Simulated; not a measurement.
## Molecular dynamics of ClHMg

input.yaml

```yaml
crystal:
  periodic: [false, false, false]
  atoms:
    - { symbol: Mg, position_ang: [-0.154794, -0.003132, -0.085918] }
    - { symbol: Cl, position_ang: [1.781048, -0.266736, 0.9456] }
    - { symbol: H, position_ang: [-1.637255, 0.205068, -0.872882] }
basis:
  gaussian: { orbitals: cc-pVDZ }
hamiltonian:
  xc: hf
md:
  timestep: 0.5
  n_steps: 150
  ensemble: nvt_langevin
  temperature: 300.0
  initial_velocities: maxwell_boltzmann
  seed: 230052
  friction: 0.02
scf:
  lower_state_search: "off"
```

Launched with:

```bash
$ dft run input.yaml --threads 1 --pin off --max-ram 2048MiB --backend cpu --events-out ev --progress --plain --runs-dir out
```

It starts from a relaxed structure.

Output, in part (one step line in 2, the closing report, with atoms numbered from 0):

```
md step     0: t =     0.00 fs  T =   200.0 K  F+E_penalty+E_count = -17952.98788308 eV  E_kin = 0.077556 eV  (17 SCF iters)
md step     2: t =     1.00 fs  T =   199.8 K  F+E_penalty+E_count = -17952.98520226 eV  E_kin = 0.077480 eV  (19 SCF iters)
md step     4: t =     2.00 fs  T =   200.4 K  F+E_penalty+E_count = -17952.97991546 eV  E_kin = 0.077697 eV  (19 SCF iters)
md step     6: t =     3.00 fs  T =   144.1 K  F+E_penalty+E_count = -17952.97486787 eV  E_kin = 0.055874 eV  (13 SCF iters)
md step     8: t =     4.00 fs  T =   137.5 K  F+E_penalty+E_count = -17952.97175820 eV  E_kin = 0.053330 eV  (13 SCF iters)
md step    10: t =     5.00 fs  T =   147.2 K  F+E_penalty+E_count = -17952.96982610 eV  E_kin = 0.057065 eV  (13 SCF iters)
md step    12: t =     6.00 fs  T =   118.4 K  F+E_penalty+E_count = -17952.97099970 eV  E_kin = 0.045912 eV  (13 SCF iters)
md step    14: t =     7.00 fs  T =   132.2 K  F+E_penalty+E_count = -17952.97356567 eV  E_kin = 0.051263 eV  (13 SCF iters)
md step    16: t =     8.00 fs  T =   124.6 K  F+E_penalty+E_count = -17952.97612609 eV  E_kin = 0.048303 eV  (12 SCF iters)
md step    18: t =     9.00 fs  T =   153.6 K  F+E_penalty+E_count = -17952.97813100 eV  E_kin = 0.059550 eV  (13 SCF iters)
md step    20: t =    10.00 fs  T =   163.9 K  F+E_penalty+E_count = -17952.98010762 eV  E_kin = 0.063570 eV  (13 SCF iters)
md step    22: t =    11.00 fs  T =   146.6 K  F+E_penalty+E_count = -17952.98182440 eV  E_kin = 0.056831 eV  (19 SCF iters)
md step    24: t =    12.00 fs  T =   160.5 K  F+E_penalty+E_count = -17952.98051696 eV  E_kin = 0.062229 eV  (19 SCF iters)
md step    26: t =    13.00 fs  T =   163.9 K  F+E_penalty+E_count = -17952.97495802 eV  E_kin = 0.063550 eV  (19 SCF iters)
md step    28: t =    14.00 fs  T =   162.2 K  F+E_penalty+E_count = -17952.96758316 eV  E_kin = 0.062888 eV  (18 SCF iters)
md step    30: t =    15.00 fs  T =   167.9 K  F+E_penalty+E_count = -17952.96013869 eV  E_kin = 0.065098 eV  (13 SCF iters)
md step    32: t =    16.00 fs  T =   186.0 K  F+E_penalty+E_count = -17952.95620050 eV  E_kin = 0.072137 eV  (13 SCF iters)
md step    34: t =    17.00 fs  T =   175.8 K  F+E_penalty+E_count = -17952.95204657 eV  E_kin = 0.068187 eV  (12 SCF iters)
md step    36: t =    18.00 fs  T =   225.0 K  F+E_penalty+E_count = -17952.95039148 eV  E_kin = 0.087265 eV  (12 SCF iters)
md step    38: t =    19.00 fs  T =   211.7 K  F+E_penalty+E_count = -17952.95217021 eV  E_kin = 0.082082 eV  (12 SCF iters)
md step    40: t =    20.00 fs  T =   170.6 K  F+E_penalty+E_count = -17952.95745684 eV  E_kin = 0.066141 eV  (12 SCF iters)
md step    42: t =    21.00 fs  T =   175.0 K  F+E_penalty+E_count = -17952.96632418 eV  E_kin = 0.067870 eV  (19 SCF iters)
md step    44: t =    22.00 fs  T =   175.1 K  F+E_penalty+E_count = -17952.97653269 eV  E_kin = 0.067904 eV  (19 SCF iters)
md step    46: t =    23.00 fs  T =   237.0 K  F+E_penalty+E_count = -17952.98308000 eV  E_kin = 0.091909 eV  (18 SCF iters)
md step    48: t =    24.00 fs  T =   244.6 K  F+E_penalty+E_count = -17952.98161677 eV  E_kin = 0.094870 eV  (18 SCF iters)
md step    50: t =    25.00 fs  T =   189.2 K  F+E_penalty+E_count = -17952.97091451 eV  E_kin = 0.073375 eV  (18 SCF iters)
md step    52: t =    26.00 fs  T =   178.6 K  F+E_penalty+E_count = -17952.95619372 eV  E_kin = 0.069245 eV  (19 SCF iters)
md step    54: t =    27.00 fs  T =   170.4 K  F+E_penalty+E_count = -17952.94264258 eV  E_kin = 0.066059 eV  (19 SCF iters)
md step    56: t =    28.00 fs  T =   157.4 K  F+E_penalty+E_count = -17952.93522182 eV  E_kin = 0.061051 eV  (12 SCF iters)
md step    58: t =    29.00 fs  T =   165.4 K  F+E_penalty+E_count = -17952.93536238 eV  E_kin = 0.064140 eV  (9 SCF iters)
md step    60: t =    30.00 fs  T =   292.2 K  F+E_penalty+E_count = -17952.94385259 eV  E_kin = 0.113294 eV  (12 SCF iters)
md step    62: t =    31.00 fs  T =   357.1 K  F+E_penalty+E_count = -17952.95981043 eV  E_kin = 0.138491 eV  (18 SCF iters)
md step    64: t =    32.00 fs  T =   336.8 K  F+E_penalty+E_count = -17952.97430753 eV  E_kin = 0.130589 eV  (18 SCF iters)
md step    66: t =    33.00 fs  T =   369.0 K  F+E_penalty+E_count = -17952.98164675 eV  E_kin = 0.143103 eV  (18 SCF iters)
md step    68: t =    34.00 fs  T =   370.8 K  F+E_penalty+E_count = -17952.97800621 eV  E_kin = 0.143791 eV  (18 SCF iters)
md step    70: t =    35.00 fs  T =   344.4 K  F+E_penalty+E_count = -17952.96530421 eV  E_kin = 0.133560 eV  (18 SCF iters)
md step    72: t =    36.00 fs  T =   263.8 K  F+E_penalty+E_count = -17952.94832632 eV  E_kin = 0.102293 eV  (19 SCF iters)
md step    74: t =    37.00 fs  T =   263.1 K  F+E_penalty+E_count = -17952.93163163 eV  E_kin = 0.102040 eV  (19 SCF iters)
md step    76: t =    38.00 fs  T =   230.5 K  F+E_penalty+E_count = -17952.92091760 eV  E_kin = 0.089371 eV  (13 SCF iters)
md step    78: t =    39.00 fs  T =   228.3 K  F+E_penalty+E_count = -17952.91510480 eV  E_kin = 0.088513 eV  (13 SCF iters)
md step    80: t =    40.00 fs  T =   186.4 K  F+E_penalty+E_count = -17952.91674648 eV  E_kin = 0.072297 eV  (13 SCF iters)
md step    82: t =    41.00 fs  T =   210.6 K  F+E_penalty+E_count = -17952.92586356 eV  E_kin = 0.081664 eV  (12 SCF iters)
md step    84: t =    42.00 fs  T =   241.3 K  F+E_penalty+E_count = -17952.94255527 eV  E_kin = 0.093573 eV  (19 SCF iters)
md step    86: t =    43.00 fs  T =   246.1 K  F+E_penalty+E_count = -17952.95937521 eV  E_kin = 0.095427 eV  (18 SCF iters)
md step    88: t =    44.00 fs  T =   220.4 K  F+E_penalty+E_count = -17952.96987690 eV  E_kin = 0.085467 eV  (18 SCF iters)
md step    90: t =    45.00 fs  T =   259.8 K  F+E_penalty+E_count = -17952.97271548 eV  E_kin = 0.100759 eV  (18 SCF iters)
md step    92: t =    46.00 fs  T =   233.7 K  F+E_penalty+E_count = -17952.96718606 eV  E_kin = 0.090608 eV  (18 SCF iters)
md step    94: t =    47.00 fs  T =   195.7 K  F+E_penalty+E_count = -17952.95424012 eV  E_kin = 0.075879 eV  (19 SCF iters)
md step    96: t =    48.00 fs  T =   101.3 K  F+E_penalty+E_count = -17952.94061424 eV  E_kin = 0.039278 eV  (20 SCF iters)
md step    98: t =    49.00 fs  T =   127.5 K  F+E_penalty+E_count = -17952.93074082 eV  E_kin = 0.049451 eV  (12 SCF iters)
md step   100: t =    50.00 fs  T =    81.7 K  F+E_penalty+E_count = -17952.92881068 eV  E_kin = 0.031689 eV  (13 SCF iters)
md step   102: t =    51.00 fs  T =   101.7 K  F+E_penalty+E_count = -17952.93584802 eV  E_kin = 0.039425 eV  (12 SCF iters)
md step   104: t =    52.00 fs  T =   175.7 K  F+E_penalty+E_count = -17952.95318120 eV  E_kin = 0.068142 eV  (18 SCF iters)
md step   106: t =    53.00 fs  T =   234.4 K  F+E_penalty+E_count = -17952.97084222 eV  E_kin = 0.090905 eV  (18 SCF iters)
md step   108: t =    54.00 fs  T =   246.0 K  F+E_penalty+E_count = -17952.97651863 eV  E_kin = 0.095393 eV  (18 SCF iters)
md step   110: t =    55.00 fs  T =   214.2 K  F+E_penalty+E_count = -17952.96943842 eV  E_kin = 0.083065 eV  (18 SCF iters)
md step   112: t =    56.00 fs  T =   167.9 K  F+E_penalty+E_count = -17952.95466800 eV  E_kin = 0.065093 eV  (19 SCF iters)
md step   114: t =    57.00 fs  T =   162.8 K  F+E_penalty+E_count = -17952.93885477 eV  E_kin = 0.063112 eV  (19 SCF iters)
md step   116: t =    58.00 fs  T =   102.3 K  F+E_penalty+E_count = -17952.92252581 eV  E_kin = 0.039681 eV  (19 SCF iters)
md step   118: t =    59.00 fs  T =    73.0 K  F+E_penalty+E_count = -17952.91219788 eV  E_kin = 0.028311 eV  (12 SCF iters)
md step   120: t =    60.00 fs  T =    76.8 K  F+E_penalty+E_count = -17952.90799970 eV  E_kin = 0.029770 eV  (13 SCF iters)
md step   122: t =    61.00 fs  T =    98.8 K  F+E_penalty+E_count = -17952.91199379 eV  E_kin = 0.038311 eV  (13 SCF iters)
md step   124: t =    62.00 fs  T =   121.2 K  F+E_penalty+E_count = -17952.92453974 eV  E_kin = 0.046998 eV  (19 SCF iters)
md step   126: t =    63.00 fs  T =   152.7 K  F+E_penalty+E_count = -17952.94345761 eV  E_kin = 0.059225 eV  (19 SCF iters)
md step   128: t =    64.00 fs  T =   222.4 K  F+E_penalty+E_count = -17952.96189893 eV  E_kin = 0.086223 eV  (18 SCF iters)
md step   130: t =    65.00 fs  T =   247.7 K  F+E_penalty+E_count = -17952.97246697 eV  E_kin = 0.096049 eV  (18 SCF iters)
md step   132: t =    66.00 fs  T =   271.3 K  F+E_penalty+E_count = -17952.97069819 eV  E_kin = 0.105205 eV  (18 SCF iters)
md step   134: t =    67.00 fs  T =   225.5 K  F+E_penalty+E_count = -17952.95696557 eV  E_kin = 0.087438 eV  (18 SCF iters)
md step   136: t =    68.00 fs  T =   172.1 K  F+E_penalty+E_count = -17952.93730745 eV  E_kin = 0.066730 eV  (18 SCF iters)
md step   138: t =    69.00 fs  T =   112.4 K  F+E_penalty+E_count = -17952.91950499 eV  E_kin = 0.043599 eV  (20 SCF iters)
md step   140: t =    70.00 fs  T =    99.5 K  F+E_penalty+E_count = -17952.91092327 eV  E_kin = 0.038573 eV  (13 SCF iters)
md step   142: t =    71.00 fs  T =   122.5 K  F+E_penalty+E_count = -17952.91816368 eV  E_kin = 0.047514 eV  (12 SCF iters)
md step   144: t =    72.00 fs  T =   203.0 K  F+E_penalty+E_count = -17952.93838102 eV  E_kin = 0.078733 eV  (19 SCF iters)
md step   146: t =    73.00 fs  T =   268.2 K  F+E_penalty+E_count = -17952.96143623 eV  E_kin = 0.103985 eV  (18 SCF iters)
md step   148: t =    74.00 fs  T =   228.1 K  F+E_penalty+E_count = -17952.97605003 eV  E_kin = 0.088457 eV  (18 SCF iters)
md step   150: t =    75.00 fs  T =   231.3 K  F+E_penalty+E_count = -17952.98041360 eV  E_kin = 0.089688 eV  (18 SCF iters)
Total energy: -17952.98041360 eV, -659.7598612326 hartree
Atom 0 at    -0.056161     0.045620    -0.085645 Å, force    -0.045548    -0.037745     0.123478 eV/Å
Atom 1 at     1.803347    -0.548965     0.959873 Å, force    -0.021728     0.028920    -0.074842 eV/Å
Atom 2 at    -1.573996     0.453842    -0.719279 Å, force     0.067276     0.008825    -0.048637 eV/Å
Dipole moment:    -0.264374     0.125688    -0.265938 e Å
```

All steps were run. The mean temperature of the second half is 40 % below the set value. A run of 0.075 ps of so small a system gives no equilibrium averages.

The same pairs are bonded in the first frame and the last. Pairs count as bonded within 1.25 times the sum of covalent radii (0.12 Å more for H–H).

Last frame:

```xyz
3
Properties=species:S:1:pos:R:3
Mg -0.056 0.046 -0.086
Cl 1.803 -0.549 0.960
H -1.574 0.454 -0.719
```

Run time: 110 s on 1 thread of Intel(R) Xeon(R) Platinum 8259CL CPU @ 2.50GHz (Skylake/Cascade Lake) (shared host), peak memory 0.095 GiB.
